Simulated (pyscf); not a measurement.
HO–SiH₂• + hydrogen (H₂) -> silanol (HO–SiH₃) + H atom (H•), a hydrogen abstraction (doublet surface; H–H broken, H–Si formed). Single points on ωB97X-D3(BJ)/def2-SVP structures (PySCF, gas phase). Energies in kcal/mol from the separated reactants.

GFN2-xTB: tblite. Open shells are spin-polarised: they carry an added spin-polarisation energy that plain GFN2-xTB lacks, so these values don't judge the plain method.

Task: In single points spin-polarised GFN2-xTB puts the saddle at -5.1 kcal/mol and the reaction energy at -13.0 kcal/mol. Should these be trusted to within a few kcal/mol? Compare with ωB97M-D3(BJ)/def2-TZVP.

Result: ωB97M-D3(BJ)/def2-TZVP gives ΔE‡ = 15.3 kcal/mol and ΔE = +10.4 kcal/mol. Spin-polarised GFN2-xTB lies 20.5 kcal/mol under it in the barrier and 23.4 kcal/mol under it in the reaction energy, so on this step it does not hold to within 3.0 kcal/mol. At spin-polarised GFN2-xTB this geometry lies under one side, so its ΔE‡ may be no barrier of that level. ωB97M-D3(BJ)/def2-TZVP has limits of its own. This is the saddle that the search found; another between the same sides may lie lower. The angle at the transferred H is 179°.
